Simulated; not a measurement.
# Cohesive energy of anti-La2O3-type Mg3Sb2 at several levels of theory

No measured value is used here.

```tsv
level (code)	value (eV/atom)	cell (Å³/atom)
LDA	2.93	24.94
BLYP	1.84	27.79
PBE	2.35	26.60
PBEsol	2.65	25.76
revPBE	2.11	27.22
RPBE	2.07	27.39
PBE-D3(BJ)	2.71	25.27
PBEsol-D3(BJ)	3.00	24.57
r²SCAN+rVV10	2.69	25.91
HSE06	2.39	26.06
PBE0	2.39	26.05
```

Free atoms are spin-polarised, in the lowest state found; at levels without +SOC their spin–orbit coupling is left out.  Density-functional levels without +SOC have no spin–orbit coupling, which shifts binding energies of heavy elements. Each level is taken at its own relaxed cell. Cutoffs and k meshes differ between the levels. The program's density-functional and Hartree–Fock values are scalar-relativistic unless marked +SOC, with PAW data made under PBE.

The program is an electronic-structure code.
